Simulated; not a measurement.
# C5H4: the cost of one run

Program: an electronic-structure code. Level of theory: the levels named in each step. These are calculated values, not measurements.

## Step 1: Starting point

Bond lengths: C1–C2 1.204 Å, C2–C3 1.359 Å, C3–C4 1.206 Å, C4–C5 1.441 Å, C1–H6 1.048 Å, C5–H7 1.089 Å, C5–H8 1.090 Å, C5–H9 1.093 Å. Angles: C1–C2–C3 179.8°, C2–C1–H6 179.9°, C2–C3–C4 179.8°, C3–C4–C5 179.8°, C4–C5–H7 110.2°, C4–C5–H8 110.1°, C4–C5–H9 109.9°, H7–C5–H8 109.0°, H7–C5–H9 108.9°, H8–C5–H9 108.7°.

As a file:

```xyz
9

C     1.9883    1.5683    0.7336
C     1.0822    0.8491    0.3993
C     0.0575    0.0402    0.0199
C    -0.8551   -0.6743   -0.3144
C    -1.9449   -1.5274   -0.7175
H     2.7751    2.1959    1.0256
H    -2.8974   -1.0680   -0.4588
H    -1.9117   -1.6945   -1.7945
H    -1.8685   -2.4921   -0.2100
```

## Step 2: A rough first relaxation, PBE-D4/def2-SVP

input.yaml

```yaml
crystal:
  periodic: [false, false, false]
  atoms:
    - { symbol: C, position_ang: [1.98833, 1.56828, 0.73363] }
    - { symbol: C, position_ang: [1.08221, 0.84908, 0.39928] }
    - { symbol: C, position_ang: [0.05753, 0.04024, 0.01992] }
    - { symbol: C, position_ang: [-0.85513, -0.6743, -0.3144] }
    - { symbol: C, position_ang: [-1.94492, -1.52738, -0.71753] }
    - { symbol: H, position_ang: [2.77514, 2.19589, 1.02558] }
    - { symbol: H, position_ang: [-2.89743, -1.06801, -0.45878] }
    - { symbol: H, position_ang: [-1.91165, -1.69454, -1.79453] }
    - { symbol: H, position_ang: [-1.86854, -2.49212, -0.21005] }
magnetization:
  spin_polarized: true
  initial_magnetization: 1
total_charge: 1
basis:
  gaussian: { orbitals: def2-SVP }
hamiltonian:
  xc: pbe
  dispersion: d4
relax:
  f_tol: 0.03
  max_steps: 200
```

Launch:

```
> dft run input.yaml --threads 4 --pin off --max-ram 10240MiB --backend cpu --events-out ev --progress --plain --runs-dir out
```

What time and memory should one allow on 4 threads of Intel Xeon Platinum 8488C (Sapphire Rapids), shared host?

About 20 s, with a peak of 0.21 GiB.
